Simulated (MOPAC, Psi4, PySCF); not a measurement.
Two rigid molecules brought together: HF ··· HF (SMILES F and F). Monomers: optimised at B3LYP-D3(BJ) (def2-TZVP), held rigid. Orientation: lowest of the rigid-body minima from ten starts at GFN2-xTB. R is the distance of the centres of mass, along which the second monomer moves.

- PM3, restricted, heats of formation (MOPAC)
- RKS-B3LYP/6-311+G** = restricted B3LYP/6-311+G**, spherical d, no counterpoise correction run with PySCF
- RMP2/6-31G* = restricted MP2 (frozen core)/6-31G*, spherical d, no counterpoise correction in PySCF
- CCSD(T)/aug-cc-pVDZ = DF-CCSD(T)/aug-cc-pVDZ, frozen core, counterpoise-corrected in Psi4

Interaction energies in kcal/mol; the last columns give the difference from CCSD(T):

```
R / Å    PM3  RKS-B3LYP/6-311+G**  RMP2/6-31G*  CCSD(T)/aug-cc-pVDZ  PM3 − CCSD(T)/aug-cc-pVDZ  RKS-B3LYP/6-311+G** − CCSD(T)/aug-cc-pVDZ  RMP2/6-31G* − CCSD(T)/aug-cc-pVDZ
-----  -----  -------------------  -----------  -------------------  -------------------------  -----------------------------------------  ---------------------------------
2.20   16.48                 8.51         9.00                12.33                       4.15                                      -3.82                              -3.33
2.38    3.89                 0.19        -0.54                 2.56                       1.33                                      -2.37                              -3.10
2.55   -4.38                -2.96        -4.16                -1.32                      -3.06                                      -1.64                              -2.84
2.79   -4.87                -4.08        -5.34                -3.02                      -1.85                                      -1.06                              -2.32
2.98   -2.41                -3.90        -5.00                -3.12                       0.70                                      -0.78                              -1.88
3.21   -1.56                -3.35        -4.20                -2.77                       1.21                                      -0.58                              -1.43
3.50   -1.45                -2.63        -3.18                -2.21                       0.76                                      -0.42                              -0.97
3.78   -1.10                -2.07        -2.38                -1.76                       0.65                                      -0.31                              -0.62
4.31   -0.64                -1.39        -1.42                -1.17                       0.54                                      -0.21                              -0.25
4.95   -0.42                -0.92        -0.89                -0.77                       0.35                                      -0.15                              -0.12
6.01   -0.24                -0.51        -0.49                -0.43                       0.19                                      -0.09                              -0.07
7.28   -0.14                -0.29        -0.28                -0.24                       0.10                                      -0.05                              -0.04
```

PM3 is furthest from CCSD(T)/aug-cc-pVDZ at 2.20 (4.15 kcal/mol, above); its mean absolute difference over the points is 1.24 kcal/mol.

RKS-B3LYP/6-311+G** is furthest from CCSD(T)/aug-cc-pVDZ at 2.20 (-3.82 kcal/mol, below); its mean absolute difference over the points is 0.96 kcal/mol.

RMP2/6-31G* is furthest from CCSD(T)/aug-cc-pVDZ at 2.20 (-3.33 kcal/mol, below); its mean absolute difference over the points is 1.41 kcal/mol.
